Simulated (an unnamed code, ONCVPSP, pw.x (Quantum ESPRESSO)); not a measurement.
Ra: does the ONCV potential hold in the solid?

```json
{"Element": "radium (Ra)", "Generator": "ONCVPSP 4.0.1.1 (patched build)", "Type": "optimised norm-conserving Vanderbilt (ONCV)", "Functional": "PBE", "Relativity": "scalar-relativistic", "Frozen core": "[Xe] 4f14 5d10", "Valence charge": "10", "Reference configuration": "6s2 6p6 7s2", "Partial waves": "6s+7s: rc 2.65 bohr, ncon 5, nbas 10, qcut 3.7 1/bohr, 2 projectors; 6p: rc 2.90 bohr, ncon 4, nbas 8, qcut 5.5 1/bohr, 2 projectors, debl 3.4 Ha; d scattering state at 0.18 Ha: rc 2.35 bohr, ncon 4, nbas 7, qcut 4.3 1/bohr, 2 projectors, debl 1.8 Ha", "Local potential": "polynomial inside 1.50 bohr (lpopt 5, dvloc0 4 Ha)", "Core correction": "none"}
```

In the d channel the program set the typed energies aside and used 0.050, 1.850 Ha.

Atomic tests: cutoffs needed: 7.8 Ha and 26 Ha (the cutoffs (Ha) at which the residual kinetic energy of the hardest occupied pseudo-wave falls to 1 and 0.1 mHa per electron) The cutoffs count occupied waves only; projector 2 of the d channel, the hardest unoccupied one, needs 35 Ha at the loose tolerance.; ghost test: no bound ghost flagged; GHOST(+) flagged for s at 20.5 eV, p at 131.0 eV; largest excitation error: -2.2 meV (all-electron minus pseudo) for 6s2 6p6 6d0.5 7s1.5, out of 4 test configurations.

Crystal test: fcc Ra in pw.x 7.5, no spin, 9³ k-points, Fermi–Dirac smearing 0.01 Ry, cutoffs 65/260 Ry. The reference is all-electron LAPW (unnamed code) with the same functional, mesh and smearing; V0 and B0 come from Birch–Murnaghan fits to the pressures at five volumes. Errors are pseudo minus all-electron; Δ is the rms difference of the E(V) curves that follow from these fits, minima aligned, over ±6 % about the mean V0. Mesh and smearing are coarse, so the numbers serve the comparison and aren't converged zero-temperature values; the lattice is a test structure that the element need not adopt.

```
V (Å³/atom)  P all-electron (GPa)  P pseudo (GPa)
     64.820                  0.85            0.88
     66.526                  0.60            0.63
     68.232                  0.38            0.41
     69.938                  0.19            0.21
     71.644                  0.01            0.02
```

The all-electron pressure does not pass through zero within these volumes, so pressures are compared.

Pseudopotential: mean pressure error (GPa): +0.02. The generator flags a localised state at positive energy (s at 21 eV).

Task: At the middle volume, how do free energy and pressure move when the wave cutoff is lowered (ecutrho kept at four times it)?

Result:

| cutoff (Ry) | shift of F (meV/atom) | shift of P (GPa) |
| --- | --- | --- |
| 29 | +7.4 | -0.01 |
| 39 | +3.8 | +0.00 |
| 52 | +1.4 | -0.02 |

The run at the middle volume (35 k-points, 7 iterations) took about 55 s on one core of a shared host (Neoverse-N1, 64 threads, 124 GiB, load 52).
